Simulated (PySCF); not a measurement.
Identify the unknown among the candidates.

All candidates are C5H10.

* 1H NMR: chemical shifts (computed TMS as zero) by class: 1.18 (2 H), 1.10 (3 H), 0.56 (1 H), 0.44 (2 H), -0.02 (2 H) ppm [GIAO PBE0/pcSseg-1]
* Rotational structure: rotational constants A, B, C: 11.942, 3.153, 2.839 GHz [GFN2-xTB]
* Couplings: largest of the computed one-bond spin–spin couplings (means over like bonds): 13C–1H +165.6 (×2), 13C–1H +164.9 (×2), 13C–1H +163.8, 13C–1H +132.5 (×2), 13C–1H +131.6 (×3), 13C–13C +43.7, 13C–13C +33.9, 13C–13C +15.5 (×2) Hz [B3LYP/pcJ-1, spin–dipole term left out]
* 13C NMR: chemical shifts (computed TMS as zero) by class: 32.5 (1 C), 16.5 (1 C), 16.0 (1 C), 6.3 (2 C) ppm [GIAO PBE0/pcSseg-1]
* Dipole: 0.11 D [PBE0/pcSseg-1]

The electronic properties come from PySCF, for the isolated species, density fitting. Levels stand in brackets. The structure is a single GFN2-xTB conformer in the gas phase; no vibrational or solvent corrections. NMR classes are plain means over equivalent atoms (diastereotopic ones count apart unless rotation or inversion swaps them), as if these changed places fast.

Question: Which candidate is it?
A. `C[C@@H]1C[C@@H]1C`
B. `C=C(C)CC`
C. `C1CCCC1`
D. `CCC1CC1`

Answer: D. It is `CCC1CC1`. Numbering: `[CH3:1][CH2:2][CH:3]1[CH2:4][CH2:5]1`. Its formula, C5H10, gives 1 degree of unsaturation: 1 ring and 0 π bonds in the structure found. 5 carbons fall into 4 classes; from least to most shielded: chain CH2 carbon [C2] (32.5 ppm), methyl carbon [C1] (16.5 ppm), three-membered-ring carbon [C3] (16.0 ppm), three-membered-ring carbon [C4/C5] (6.3 ppm, 2 C). Hydrogen classes from least to most shielded: 2 H on a chain CH2 carbon, C2 (1.18 ppm, a mean of values up to 1.8 ppm apart in this geometry), 3 H on a methyl carbon, C1 (1.10 ppm), 1 H on a three-membered-ring carbon, C3 (0.56 ppm), 2 H on 2 three-membered-ring carbons, C4/C5 (0.44 ppm), 2 H on 2 three-membered-ring carbons, C4/C5 (-0.02 ppm). The couplings run between: +165.6 Hz, three-membered-ring carbon [C4] and its hydrogen (with 1 like pair); +164.9 Hz, three-membered-ring carbon [C4] and its hydrogen (with 1 like pair); +163.8 Hz, three-membered-ring carbon [C3] and its hydrogen; +132.5 Hz, chain CH2 carbon [C2] and its hydrogen (with 1 like pair); +131.6 Hz, methyl carbon [C1] and its hydrogen (with 2 like pairs); +43.7 Hz, chain CH2 carbon [C2] and three-membered-ring carbon [C3]; +33.9 Hz, methyl carbon [C1] and chain CH2 carbon [C2]; +15.5 Hz, three-membered-ring carbon [C3] and three-membered-ring carbon [C4] (with 1 like pair). The optimised geometry has point group C1 and is an asymmetric top.

The others, at the same levels:
- `C[C@@H]1C[C@@H]1C` fails: it has 3 carbon classes against 4; its computed 13C shifts are 15.7 (2 C), 15.0 (1 C), 12.8 (2 C) ppm, 1H shifts are 1.10 (6 H), 0.71 (2 H), 0.64 (1 H), -0.48 (1 H) ppm and rotational constant A is 7.155 GHz (against 11.942 GHz).
- `C1CCCC1` fails: it has 1 carbon class against 4; its computed 13C shifts are 28.9 (5 C) ppm, 1H shifts are 1.59 (10 H) ppm and rotational constant A is 6.583 GHz (against 11.942 GHz).
- `C=C(C)CC` fails: it has 5 carbon classes against 4; its computed 13C shifts are 157.4 (1 C), 116.3 (1 C), 36.5 (1 C), 24.3 (1 C), 17.6 (1 C) ppm, 1H shifts are 5.04 (1 H), 5.03 (1 H), 2.07 (2 H), 1.87 (3 H), 1.12 (3 H) ppm and rotational constant A is 7.194 GHz (against 11.942 GHz).

Each candidate is one conformer, not necessarily the lowest. Dipoles, sizes and rotational constants follow the conformer. The torsions of the flexible species, by atom-mapped SMILES:
- `[CH3:1][CH2:2][CH:3]1[CH2:4][CH2:5]1`: C1–C2–C3–C4 -84°
- `[CH2:1]=[C:2]([CH3:3])[CH2:4][CH3:5]`: C1–C2–C4–C5 103°

Cost: 8 timed runs behind this (inputs of 15 atoms) needed 9.5 to 75 s of wall time each (median 16 s), on one thread (processor not recorded). For example: PBE0/pcSseg-1 NMR shielding (4 runs), 9.5 to 16 s each; B3LYP/pcJ-1 indirect spin-spin coupling, 75 s. The times give a sense of scale, and aren't a controlled comparison.
